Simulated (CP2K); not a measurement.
# Al2H4O (SMILES [AlH2][O][AlH2]): GFN1-xTB

What is the vertical electron affinity of Al2H4O at GFN1-xTB? 

Program for the calculation: CP2K 2026.2.

2 further runs of the same task are left out: 2 that didn't finish.

## (1) The system as given

Al2H4O: 7 atoms, total charge 0, spin state singlet. As SMILES, `[AlH2][O][AlH2]`. The shape comes from GFN2-xTB, which is rough for such elements, and wasn't checked as a minimum.

Bond lengths: Al1–O2 1.688 Å, O2–Al3 1.688 Å, Al1–H4 1.534 Å, Al1–H5 1.534 Å, Al3–H6 1.534 Å, Al3–H7 1.534 Å. Angles: Al1–O2–Al3 179.8°, O2–Al1–H4 118.7°, O2–Al1–H5 118.7°, O2–Al3–H6 118.8°, O2–Al3–H7 118.8°, H4–Al1–H5 122.6°, H6–Al3–H7 122.4°.

## (2) Energy and forces at GFN1-xTB

mol.inp

```
&global
  project mol
  run_type ENERGY_FORCE
  print_level MEDIUM
&end global

&force_eval
  method Quickstep
  &dft
    # Quickstep
    &qs
      method XTB
      eps_default 1.0E-10
      &xtb
        gfn_type TBLITE
        &tblite
          method GFN1
        &end tblite
        check_atomic_charges F
      &end xtb
    &end qs
    # isolated system
    &poisson
      periodic NONE
      poisson_solver ANALYTIC
    &end poisson
    # SCF settings
    &scf
      scf_guess ATOMIC
      eps_scf 1.0E-07
      max_scf 150
      added_mos 2
      &diagonalization
        algorithm STANDARD
      &end diagonalization
      &mixing
        method DIRECT_P_MIXING
        alpha 0.4
      &end mixing
    &end scf
    # extra output
    &print
      &moments
        periodic F
        reference COM
        max_moment 1
      &end moments
      &mo ON
        energies T
        occupation_numbers T
        ndigits 6
        &each
          qs_scf 0
        &end each
        add_last NUMERIC
      &end mo
      &hirshfeld OFF
      &end hirshfeld
    &end print
  &end dft
  &subsys
    &cell
      abc 15.3 11.8 14.6
      periodic NONE
    &end cell
    &coord
      Al     6.205645     6.213285     6.492325
      O      7.656605     5.921815     7.304165
      Al     9.106745     5.625995     8.116495
      H      6.125245     5.900465     4.992355
      H      5.018925     6.775775     7.284905
      H      9.202135     5.972805     9.607645
      H     10.281075     5.024225     7.335175
    &end coord
  &end subsys
  # extra output
  &print
    &forces ON
    &end forces
  &end print
&end force_eval
```

Launch:

```bash
$ OMP_NUM_THREADS=1 cp2k.psmp -i mol.inp > mol.out 2>&1
```

The log of the run:

```text
CP2K| version string:                                       CP2K version 2026.2
[...]
 GLOBAL| Method name                                                        CP2K
[...]
 GLOBAL| Run type                                                   ENERGY_FORCE
[...]
                             - Atoms:                                          7
[...]
                             - Spherical basis functions:                     30
[...]
 Number of electrons:                                                         16
[...]
  *** SCF run converged in    13 steps ***
[...]
  Fermi energy:                                                -0.25424308855748
[...]
 TB_DIPOLE| Moment [Debye]         -0.00442506      -0.00247960      -0.00163672
 TB_DIPOLE| Derivative [a.u.]       0.00000000       0.00000000       0.00000000
[...]
 ENERGY| Total FORCE_EVAL ( QS ) energy [hartree]             -9.524785411239657
 FORCES| Atomic forces [hartree/bohr]
 FORCES|   Atom     x               y               z               |f|
 FORCES|      1 -1.55222723E-02  2.99835780E-03 -8.71412392E-03   1.80517878E-02
 FORCES|      2  1.61870507E-04 -4.60632005E-05  9.64818587E-05   1.93991310E-04
 FORCES|      3  1.54313632E-02 -3.00209600E-03  8.65969098E-03   1.79479748E-02
 FORCES|      4  2.07768028E-03 -1.93229458E-04  1.81434366E-03   2.76512855E-03
 FORCES|      5  2.50900105E-03 -6.13538088E-04  7.94295672E-04   2.70229918E-03
 FORCES|      6 -2.17394384E-03  3.06564246E-04 -1.69549107E-03   2.77393284E-03
 FORCES|      7 -2.48369886E-03  5.50004701E-04 -9.55197180E-04   2.71729035E-03
 FORCES| Sum    -1.30104261E-18 -3.79470760E-17  4.29344060E-17
 FORCES| Total atomic force                                       5.73152381E-17
[...]
```

It took 0.42 s on 1 thread of Arm Neoverse N1, shared host; peak memory 0.14 GiB.

## (3) The doublet anion at the same level

gas.inp

```
&GLOBAL
 PROJECT gas
 RUN_TYPE ENERGY_FORCE
 PRINT_LEVEL MEDIUM
&END GLOBAL
&FORCE_EVAL
 METHOD QUICKSTEP
 &DFT
  CHARGE -1
  MULTIPLICITY 2
  UKS T
  &QS
   METHOD XTB
   EPS_DEFAULT 1.0E-10
   &XTB
    GFN_TYPE TBLITE
    &TBLITE
     METHOD GFN1
    &END TBLITE
    CHECK_ATOMIC_CHARGES F
   &END XTB
  &END QS
  &POISSON
   PERIODIC NONE
   POISSON_SOLVER ANALYTIC
  &END POISSON
  &SCF
   SCF_GUESS ATOMIC
   EPS_SCF 1.0E-07
   MAX_SCF 150
   ADDED_MOS 4
   &DIAGONALIZATION
    ALGORITHM STANDARD
   &END DIAGONALIZATION
   &MIXING
    METHOD DIRECT_P_MIXING
    ALPHA 0.4
   &END MIXING
  &END SCF
  &PRINT
   &MOMENTS
    PERIODIC F
    REFERENCE COM
    MAX_MOMENT 1
   &END MOMENTS
   &MO ON
    ENERGIES T
    OCCUPATION_NUMBERS T
    NDIGITS 6
    &EACH
     QS_SCF 0
    &END EACH
    ADD_LAST NUMERIC
   &END MO
   &HIRSHFELD OFF
   &END HIRSHFELD
  &END PRINT
 &END DFT
 &SUBSYS
  &CELL
   ABC [angstrom] 15.3 11.8 14.6
   PERIODIC NONE
  &END CELL
  &COORD
   Al     6.205645     6.213285     6.492325
   O      7.656605     5.921815     7.304165
   Al     9.106745     5.625995     8.116495
   H      6.125245     5.900465     4.992355
   H      5.018925     6.775775     7.284905
   H      9.202135     5.972805     9.607645
   H     10.281075     5.024225     7.335175
  &END COORD
 &END SUBSYS
 &PRINT
  &FORCES ON
  &END FORCES
 &END PRINT
&END FORCE_EVAL
```

Launch:

```bash
$ OMP_NUM_THREADS=1 cp2k.psmp -i gas.inp -o gas.out
```

The log of the run:

```text
CP2K| version string:                                       CP2K version 2026.2
[...]
 GLOBAL| Method name                                                        CP2K
[...]
 GLOBAL| Run type                                                   ENERGY_FORCE
[...]
                             - Atoms:                                          7
[...]
                             - Spherical basis functions:                     30
[...]
 Number of electrons:                                                          9
[...]
  *** SCF run converged in    15 steps ***
[...]
  Fermi energy:                                                -0.02628339636384
[...]
 TB_DIPOLE| Moment [Debye]          0.00271383       0.00048003       0.00124943
 TB_DIPOLE| Derivative [a.u.]       0.00000000       0.00000000       0.00000000
[...]
 ENERGY| Total FORCE_EVAL ( QS ) energy [hartree]             -9.649721905838470
 FORCES| Atomic forces [hartree/bohr]
 FORCES|   Atom     x               y               z               |f|
 FORCES|      1 -6.47221769E-03  1.68993206E-03 -3.85710690E-03   7.72157664E-03
 FORCES|      2  1.92600907E-04  2.70174618E-05  8.68776778E-05   2.13008881E-04
 FORCES|      3  6.26055496E-03 -1.62698521E-03  3.74358957E-03   7.47369334E-03
 FORCES|      4 -2.24935200E-03 -7.75784045E-03 -3.66672013E-02   3.75463357E-02
 FORCES|      5 -2.92497866E-02  1.38072572E-02  1.92452699E-02   3.76373588E-02
 FORCES|      6  2.53631983E-03  8.42495120E-03  3.64818737E-02   3.75278541E-02
 FORCES|      7  2.89818806E-02 -1.45643323E-02 -1.90333026E-02   3.76076560E-02
 FORCES| Sum     1.38777878E-17  1.73472348E-17  3.46944695E-18
 FORCES| Total atomic force                                       2.24845861E-17
[...]
```

It took 0.46 s on 1 thread of Arm Neoverse N1, shared host; peak memory 0.14 GiB.

## (4) Results

Level: GFN1-xTB.

```
                                                 quantity        value
                             singlet Al2H4O: total energy  -9.52479 Eh
singlet Al2H4O: dipole moment (from atomic charges alone)       0.01 D
                              singlet Al2H4O: HOMO energy    -11.51 eV
                              singlet Al2H4O: LUMO energy     -6.02 eV
                            singlet Al2H4O: HOMO–LUMO gap      5.49 eV
                 singlet Al2H4O: largest force on an atom   0.928 eV/Å
                              doublet anion: total energy  -9.64972 Eh
        doublet anion: HOMO energy (highest over α and β)     -0.83 eV
         doublet anion: LUMO energy (lowest over α and β)     -0.60 eV
                  doublet anion: largest force on an atom   1.935 eV/Å
        vertical electron affinity (to the doublet anion)     3.400 eV
```

In words: At fixed nuclei the extra electron is bound by 3.40 eV (78 kcal/mol). The largest force (singlet Al2H4O) is 0.93 eV/Å: the shape isn't a stationary point for this species at this level. A minimal valence basis can't be trusted even for the sign of an electron affinity. No empirical shift is applied, and without it xTB methods put this difference several eV too high.
